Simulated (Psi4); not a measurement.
**CHF2S (SMILES F[C](F)S) at USCS-MP2/6-311G (DKH3)**

Aim: the vertical electron affinity of CHF2S at USCS-MP2/6-311G (DKH3), from 2 runs. 

The calculation is run with Psi4 1.11.

4 further runs of the same task are left out: 4 set aside as unsound or not needed.

## (1) The system as given

The species is CHF2S (5 atoms), meant as a doublet with charge 0. As SMILES, `F[C](F)S`. The shape is that of a GFN2-xTB optimisation. This is one conformer, not always the lowest.

Bond lengths: F1–C2 1.342 Å, C2–F3 1.332 Å, C2–S4 1.748 Å, S4–H5 1.336 Å. Angles: F1–C2–F3 109.5°, F1–C2–S4 117.1°, F3–C2–S4 115.6°, C2–S4–H5 93.0°.

## (2) A single-point energy at USCS-MP2/6-311G (DKH3)

input.in reads:

```
memory 1.6 GB

molecule geom {
  0 2
  F      2.00297741     0.15936060     1.78902262
  C      0.44956585    -0.92995312     0.10756321
  F     -0.38053415    -3.12086380     1.02680159
  S     -1.84575220     0.99429830    -1.28420118
  H     -0.22627581     2.89717692    -1.63916734
  units bohr
  symmetry c1
  no_reorient
  no_com
}

set basis 6-311G
set reference uhf
set scf_type pk
set mp2_type df
set relativistic dkh
set dkh_order 3

e, wfn = energy('scs-mp2', return_wfn=True)
```

The run is started by

```bash
$ psi4 -n 1 input.in input.out
```

input.out:

```text
[...]
  Running in c1 symmetry.
[...]
  Nuclear repulsion =  160.364331053924843
[...]
  Multiplicity = 2
[...]
  Nalpha       = 21
  Nbeta        = 20
[...]
    Number of basis functions: 63
[...]
   @UHF iter   1:  -635.78683992015942   -3.55523e-01   7.55675e-03 DIIS/ADIIS
[...]
   @UHF iter  16:  -635.89210944625790   -1.59162e-12   6.37285e-09 DIIS
[...]
   @S^2 Observed:                7.590910976E-01
[...]
    Orbital Energies [Eh]
    ---------------------
    Alpha Occupied:
       1A    -92.248540     2A    -26.373159     3A    -26.371139
       4A    -11.480486     5A     -9.076270     6A     -6.709956
       7A     -6.708168     8A     -6.705232     9A     -1.724555
      10A     -1.653704    11A     -1.118027    12A     -0.926628
      13A     -0.803323    14A     -0.795241    15A     -0.773110
      16A     -0.711223    17A     -0.666451    18A     -0.621657
      19A     -0.561164    20A     -0.482751    21A     -0.387307
    Alpha Virtual:
      22A      0.116031    23A      0.137520    24A      0.244987
      25A      0.263551    26A      0.292027    27A      0.310571
[...]
  @UHF Final Energy:  -635.89210944625790
   => Energetics <=
    Nuclear Repulsion Energy =            160.3643310539248432
    One-Electron Energy =               -1199.4594109199799732
    Two-Electron Energy =                 403.2029704197972251
    Total Energy =                       -635.8921094462579049
  UHF NO Occupations:
  HONO-2 :   19  A 1.9988855
  HONO-1 :   20  A 1.9980141
[...]
 Multipole Moments:
 ------------------------------------------------------------------------------------
     Multipole            Electronic (a.u.)      Nuclear  (a.u.)        Total (a.u.)
 ------------------------------------------------------------------------------------
 L = 1.  Multiply by 2.5417464519 to convert [e a0] to [Debye]
 Dipole X            :         12.5238268          -12.4589266            0.0649003
 Dipole Y            :         14.1297647          -13.4272978            0.7024669
 Dipole Z            :         -4.3823589            3.8014109           -0.5809480
 Magnitude           :                                                    0.9138777
[...]
	SCS-MP2 Total Energy (a.u.)        :  -636.45602656133917
	SOS-MP2 Total Energy (a.u.)        :  -636.40845402340835
	SCSN-MP2 Total Energy (a.u.)       :  -636.14329244653288
[...]
	SOS-PI-MP2 Total Energy (a.u.)     :  -636.49451145293347
[...]
	MP2 Total Energy (a.u.)            :  -636.46511420767581
[...]
```

Run time: 3.6 s. Hardware: 1 thread of AMD EPYC 7B13 (Zen 3), shared host; peak memory 0.26 GiB.

## (3) The singlet anion, same level

calc.inp reads:

```
memory 1600 MB

molecule geom {
  -1 1
  F      1.059930     0.084330     0.946710
  C      0.237900    -0.492110     0.056920
  F     -0.201370    -1.651490     0.543360
  S     -0.976730     0.526160    -0.679570
  H     -0.119740     1.533120    -0.867410
  units angstrom
  symmetry c1
  no_reorient
  no_com
}

set basis 6-311G
set reference uhf
set scf_type pk
set mp2_type df
set relativistic dkh
set dkh_order 3

energy('scs-mp2')
print_variables()
```

The run is started by

```bash
$ psi4 -n 1 calc.inp calc.out
```

calc.out:

```text
[...]
  Running in c1 symmetry.
[...]
  Nuclear repulsion =  160.364331056783385
[...]
  Multiplicity = 1
[...]
  Nalpha       = 21
  Nbeta        = 21
[...]
    Number of basis functions: 63
[...]
   @UHF iter   1:  -635.76549553810594   -3.34179e-01   7.24724e-03 DIIS/ADIIS
[...]
   @UHF iter  14:  -635.84313697167829   -2.61480e-12   4.38787e-09 DIIS
[...]
   @S^2 Observed:                4.263256415E-14
[...]
    Orbital Energies [Eh]
    ---------------------
    Alpha Occupied:
       1A    -91.993421     2A    -26.082374     3A    -26.077197
       4A    -11.083719     5A     -8.821769     6A     -6.455827
       7A     -6.454280     8A     -6.451257     9A     -1.429753
      10A     -1.365996    11A     -0.833866    12A     -0.633965
      13A     -0.511567    14A     -0.494617    15A     -0.488140
      16A     -0.427592    17A     -0.394820    18A     -0.353674
      19A     -0.295481    20A     -0.206994    21A     -0.009762
    Alpha Virtual:
      22A      0.315277    23A      0.344490    24A      0.428854
      25A      0.464075    26A      0.561058    27A      0.588029
[...]
  @UHF Final Energy:  -635.84313697167829
   => Energetics <=
    Nuclear Repulsion Energy =            160.3643310567833851
    One-Electron Energy =               -1210.6827918839717313
    Two-Electron Energy =                 414.4753238555099983
    Total Energy =                       -635.8431369716784047
  UHF NO Occupations:
  HONO-2 :   19  A 2.0000000
  HONO-1 :   20  A 2.0000000
[...]
 Multipole Moments:
 ------------------------------------------------------------------------------------
     Multipole            Electronic (a.u.)      Nuclear  (a.u.)        Total (a.u.)
 ------------------------------------------------------------------------------------
 L = 1.  Multiply by 2.5417464519 to convert [e a0] to [Debye]
 Dipole X            :         12.4212794          -12.4589266           -0.0376472
 Dipole Y            :         14.4705051          -13.4272978            1.0432073
 Dipole Z            :         -3.7789358            3.8014109            0.0224751
 Magnitude           :                                                    1.0441283
[...]
	SCS-MP2 Total Energy (a.u.)        :  -636.41767858737649
	SOS-MP2 Total Energy (a.u.)        :  -636.41394101796106
	SCSN-MP2 Total Energy (a.u.)       :  -636.09470559698923
[...]
	SOS-PI-MP2 Total Energy (a.u.)     :  -636.45784902152127
[...]
	MP2 Total Energy (a.u.)            :  -636.42515372620699
[...]
```

Wall time 3.6 s (1 thread of AMD EPYC 7B13 (Zen 3), shared host); peak memory 0.27 GiB.

## (4) Results

At USCS-MP2/6-311G (DKH3):

```
                                                                 quantity          value
                                              doublet CHF2S: total energy  -636.45603 Eh
doublet CHF2S: HOMO energy (Hartree–Fock orbitals) (highest over α and β)      -10.54 eV
 doublet CHF2S: LUMO energy (Hartree–Fock orbitals) (lowest over α and β)        2.70 eV
                                        doublet CHF2S: correlation energy     -563.9 mEh
                         doublet CHF2S: ⟨S²⟩ of the reference determinant          0.759
                                              singlet anion: total energy  -636.41768 Eh
                       singlet anion: HOMO energy (Hartree–Fock orbitals)       -0.27 eV
                       singlet anion: LUMO energy (Hartree–Fock orbitals)        8.58 eV
     singlet anion: HOMO–LUMO gap (to an unbound level, set by the basis)        8.84 eV
                                        singlet anion: correlation energy     -574.5 mEh
                        vertical electron affinity (to the singlet anion)      -1.044 eV
```

The anion lies 1.04 eV (101 kJ/mol) above the neutral: the electron isn't bound at this level, and such a value depends on the basis. Without diffuse functions anions come out too high.
